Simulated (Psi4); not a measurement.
# CCSD/6-31+G(d,p) (Cartesian functions) run of SiCl2 (SMILES Cl[Si]Cl)

Aim: the vertical singlet–triplet gap of SiCl2 at CCSD/6-31+G** (Cartesian functions), from 2 runs. 

The calculation is run with Psi4 1.11.

3 further runs of the same task are left out: 1 that didn't finish, 2 set aside as unsound or not needed.

### Step 1. Starting point

The species is SiCl2 (3 atoms), meant as a singlet with charge 0. As SMILES, `Cl[Si]Cl`. Geometry: relaxed at PBE0-D4/def2-TZVP.

Bond lengths: Cl1–Si2 2.077 Å, Si2–Cl3 2.077 Å. Angles: Cl1–Si2–Cl3 101.3°.

### Step 2. The energy at CCSD/6-31+G(d,p) (Cartesian functions)

The input, input.in:

```
memory 1600 MB

molecule geom {
  0 1
  Cl     0.293800     1.603800     0.338000
  Si    -0.770100    -0.010400    -0.422000
  Cl     0.476300    -1.593400     0.084000
  units angstrom
}

set globals {
  basis 6-31+G**
  scf_type direct
  freeze_core true
}

e_tot, wfn = energy('ccsd', return_wfn=True)
```

Run with:

```bash
$ psi4 -n 1 input.in input.out
```

input.out:

```text
[...]
  Running in cs symmetry.
[...]
  Nuclear repulsion =  168.862006344462941
[...]
  Multiplicity = 1
[...]
  Nalpha       = 24
  Nbeta        = 24
[...]
    Number of basis functions: 69
[...]
   @DF-RHF iter   1: -1207.92110092664871   -4.05364e-01   3.35417e-03 ADIIS/DIIS
[...]
   @RHF iter  17: -1207.94492582157091   -5.22959e-12   6.74209e-09 DIIS
[...]
    Orbital Energies [Eh]
    ---------------------
    Doubly Occupied:
       1Ap  -104.834146     2Ap  -104.834133     3Ap   -68.883557
       4Ap   -10.570046     5Ap   -10.570030     6Ap    -8.038597
       7Ap    -8.038583     1App   -8.036485     2App   -8.036472
       8Ap    -8.036017     9Ap    -8.036003    10Ap    -6.231343
      11Ap    -4.332415     3App   -4.332124    12Ap    -4.330694
      13Ap    -1.132919    14Ap    -1.099891    15Ap    -0.682441
      16Ap    -0.557140    17Ap    -0.523454     4App   -0.510402
       5App   -0.477090    18Ap    -0.462806    19Ap    -0.381543
[...]
  @RHF Final Energy: -1207.94492582157091
   => Energetics <=
    Nuclear Repulsion Energy =            168.8620063444629409
    One-Electron Energy =               -2007.6772005107366112
    Two-Electron Energy =                 630.8702683447025947
    Total Energy =                      -1207.9449258215709051
[...]
 Multipole Moments:
 ------------------------------------------------------------------------------------
     Multipole            Electronic (a.u.)      Nuclear  (a.u.)        Total (a.u.)
 ------------------------------------------------------------------------------------
 L = 1.  Multiply by 2.5417464519 to convert [e a0] to [Debye]
 Dipole X            :          0.0976446           -0.7095860           -0.6119415
 Dipole Y            :          0.0013394           -0.0084433           -0.0071038
 Dipole Z            :          0.0000000            0.0000000            0.0000000
 Magnitude           :                                                    0.6119827
[...]
      * MP2 total energy                      = -1208.275569131026941
[...]
      * CCSD total energy                     = -1208.310744893424499
[...]
```

It took 11 s on 1 thread of Intel Xeon 6975P-C (Granite Rapids), shared host; peak memory 0.23 GiB.

### Step 3. The triplet, same level

The input, input.in:

```
memory 1.6 GB

molecule mol {
  0 3
  Cl
  Si 1 2.077288
  Cl 2 2.077363 1 101.28796
}

set reference uhf
set scf_type direct
set freeze_core true

e_tot, wfn = energy('ccsd/6-31+G**', return_wfn=True)
```

Run with:

```bash
$ psi4 -n 1 input.in input.out
```

input.out:

```text
[...]
  Running in cs symmetry.
[...]
  Nuclear repulsion =  168.862010286718430
[...]
  Multiplicity = 3
[...]
  Nalpha       = 25
  Nbeta        = 23
[...]
    Number of basis functions: 69
[...]
   @DF-UHF iter   1: -1207.84423368519560   -3.28496e-01   3.69172e-03 ADIIS/DIIS
[...]
   @UHF iter  21: -1207.88369378147445   -3.86535e-12   5.81250e-09 DIIS
[...]
   @S^2 Observed:                2.005558832E+00
[...]
    Orbital Energies [Eh]
    ---------------------
    Alpha Occupied:
       1Ap  -104.838250     2Ap  -104.838243     3Ap   -68.887102
       4Ap   -10.572572     5Ap   -10.572561     6Ap    -8.043525
       7Ap    -8.043515     1App   -8.039245     2App   -8.039236
       8Ap    -8.038257     9Ap    -8.038248    10Ap    -6.239908
       3App   -4.350997    11Ap    -4.344720    12Ap    -4.339415
      13Ap    -1.137154    14Ap    -1.104140    15Ap    -0.724392
      16Ap    -0.562810    17Ap    -0.536513     4App   -0.531175
       5App   -0.488133    18Ap    -0.462302    19Ap    -0.454042
       6App   -0.316329
    Alpha Virtual:
[...]
  @UHF Final Energy: -1207.88369378147445
   => Energetics <=
    Nuclear Repulsion Energy =            168.8620102867184301
    One-Electron Energy =               -2007.5550726907886201
    Two-Electron Energy =                 630.8093686225956844
    Total Energy =                      -1207.8836937814744488
  UHF NO Occupations:
  HONO-2 :   18 Ap 1.9984961
  HONO-1 :    6App 1.0000000
[...]
 Multipole Moments:
 ------------------------------------------------------------------------------------
     Multipole            Electronic (a.u.)      Nuclear  (a.u.)        Total (a.u.)
 ------------------------------------------------------------------------------------
 L = 1.  Multiply by 2.5417464519 to convert [e a0] to [Debye]
 Dipole X            :         -0.2587293           -0.5487153           -0.8074446
 Dipole Y            :         -0.2120323           -0.4499947           -0.6620269
 Dipole Z            :          0.0000000            0.0000000            0.0000000
 Magnitude           :                                                    1.0441487
[...]
      * MP2 total energy                      = -1208.192092078356836
[...]
      * CCSD total energy                     = -1208.224270838643406
[...]
```

Wall time 14 s (1 thread of Intel Xeon 6975P-C (Granite Rapids), shared host); peak memory 0.24 GiB.

### Step 4. Outcome

Level: CCSD/6-31+G** (Cartesian functions), 15 core orbitals frozen.

| quantity | value |
| --- | --- |
| singlet: total energy | -1208.31074 Eh |
| singlet: HOMO energy (Hartree–Fock orbitals) | -10.38 eV |
| singlet: LUMO energy (Hartree–Fock orbitals) | -0.09 eV |
| singlet: HOMO–LUMO gap (Hartree–Fock orbitals) | 10.29 eV |
| singlet: correlation energy (15 core orbitals frozen) | -365.8 mEh |
| singlet: T1 diagnostic | 0.015 |
| triplet: total energy | -1208.22427 Eh |
| triplet: HOMO energy (Hartree–Fock orbitals) (highest over α and β) | -8.61 eV |
| triplet: LUMO energy (Hartree–Fock orbitals) (lowest over α and β) | -1.44 eV |
| triplet: correlation energy (15 core orbitals frozen) | -340.6 mEh |
| triplet: ⟨S²⟩ of the reference determinant | 2.006 |
| triplet: T1 diagnostic | 0.024 |
| vertical energy of the triplet above the singlet | 2.353 eV |

In words: At this shape the triplet lies 2.35 eV (54 kcal/mol) above the singlet.
